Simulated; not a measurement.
## Energy profile

The step: C₂H₄ClF (CC(F)Cl) → C₂H₃F (C=CF) + HCl; bonds formed: Cl1–H8; bonds broken: Cl1–C2, C5–H8 (atoms numbered as in the saddle structure below).

```
atom    x (Å)    y (Å)    z (Å)
 Cl1  -1.6048  -0.8595   1.3560
  C2  -0.3276   0.1634  -0.6822
  F3  -0.4581  -0.7597  -1.5710
  H4  -1.1336   0.8879  -0.6765
  C5   0.7965   0.2007   0.1387
  H6   1.6159  -0.4593  -0.1224
  H7   1.0399   1.1713   0.5582
  H8   0.0716  -0.3448   0.9994
```

Electronic energies by CCSD(T) at an estimated basis limit (MP2 extrapolated from triple and quadruple zeta, plus CCSD(T) − MP2 in triple zeta), on PBE0-D4/def2-TZVP structures; C2H4ClF, singlet; no counterpoise correction. Program: an electronic-structure code. Basis: def2-TZVPP and def2-QZVPP. Cores are frozen in the correlated methods. Extrapolation: Hartree–Fock as exp(−7.88 √X), correlation as X^−2.97.

Task: Give the profile in kcal/mol, counted from the start structure. (Judge from chemistry; the value comes from the calculation.)

Result: Computed:
```
                                                                                              point  kcal/mol
                                                                                    start structure      0.00
                                                                                             saddle     60.78
                                                                                      end structure     20.26
separated: HCl (Cl1, H8; singlet) + C2H3F (linked as [CH2][CH][F]; C2, F3, H4, C5, H6, H7; singlet)     22.40
```

No T1 diagnostic of these runs exceeds 0.023.

For scale, one of the runs: CCSD(T)/def2-TZVPP, 191 basis functions, launched by `dft run in.yaml --threads 2 --pin off --events-out ev --progress --plain --max-ram 4352MiB`. Hardware: 2 CPU threads of an Arm Neoverse V1, shared host. Wall time 91 s; peak host memory 2.2 GiB.
